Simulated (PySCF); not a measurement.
The vertical singlet excitations below were computed for one of the candidates. Theory: TDDFT PBE0/def2-SVPD, vertical, gas phase, core orbitals frozen in the response (PySCF 2.14.0, density-fitted response routines). Geometries: PBE0-D3(BJ)/def2-SVP, one conformer each.

| state | ν̃ (cm⁻¹) | f | main configurations (H = HOMO, L = LUMO) |
| --- | --- | --- | --- |
| S1 | 52250 | 0.064 | H→L (58%), H→L+1 (40%) |
| S2 | 52610 | 0.097 | H→L+1 (58%), H→L (40%) |
| S3 | 55230 | 0.0043 | H-1→L+1 (71%), H-1→L (27%) |
| S4 | 55970 | 0.012 | H-1→L (71%), H-1→L+1 (27%) |
| S5 | 59750 | 0.027 | H→L+2 (92%) |
| S6 | 61610 | 0.027 | H-2→L (87%) |
| S7 | 62110 | 0.015 | H-2→L+1 (81%) |
| S8 | 62400 | 0.0056 | H-1→L+2 (75%), H-3→L+1 (9%) |
| S9 | 62910 | 0.012 | H-3→L (50%), H-3→L+1 (19%), H-5→L (18%) |
| S10 | 63240 | 0.011 | H-3→L+1 (55%), H-5→L (25%) |

Question: Which structure fits?
A. `OB(O)[SiH2]C1CC1`
B. `c1coccc1=O`
C. `C#C[SiH2][SiH2][SiH2][SiH3]`
D. `C1(=C)C(OC=O)=C1`

Answer: A. Its S1, at 6.48 eV, is the highest among the candidates; the nearest of the others has S1 at 5.74 eV. S1 is HOMO→LUMO (58%), HOMO→LUMO+1 (40%). Löwdin shares by element: HOMO carbon 34% or more, silicon 20%, boron 18% (atoms not listed hold the other 28%); LUMO oxygen 38%, boron 30%, hydrogen 13% or more (atoms not listed hold the other 18%). At the same level the other candidates give, for their lowest levels:
- `C#C[SiH2][SiH2][SiH2][SiH3]`: 5.74 eV (f 0.004); 6.02 eV (f 0.024); 6.11 eV (f 0.001); 6.34 eV (f 0.020); 6.41 eV (f 0.016); T1 4.73 eV; HOMO -7.73, LUMO -0.54 eV
- `O=c1ccocc1`: 4.03 eV (f 0.000); 5.00 eV (f 0.000); 5.60 eV (f 0.022); 5.69 eV (f 0.172); 6.53 eV (f 0.117); T1 3.57 eV; HOMO -7.26, LUMO -1.33 eV
- `C=C1C=C1OC=O`: 3.82 eV (f 0.042); 5.35 eV (f 0.075); 5.49 eV (f 0.002); 5.61 eV (f 0.004); 6.38 eV (f 0.003); T1 3.15 eV; HOMO -6.11, LUMO -1.41 eV

Shape of the structure used: `[OH:1][B:2]([OH:3])[SiH2:4][CH:5]1[CH2:6][CH2:7]1`: O1–B2–Si4–C5 16°, B2–Si4–C5–C6 -79°, H–O1–B2–O3 0°, H–O3–B2–O1 1°.
Triplets come from the Tamm–Dancoff approximation.

Time and hardware: 4 timed runs behind this (TDDFT PBE0/def2-SVPD; inputs of 11 to 16 atoms) took 57 s to 7.3 min of wall time each, on one thread of Arm Neoverse N1 (where recorded). Some hosts were shared, so the times are rough.
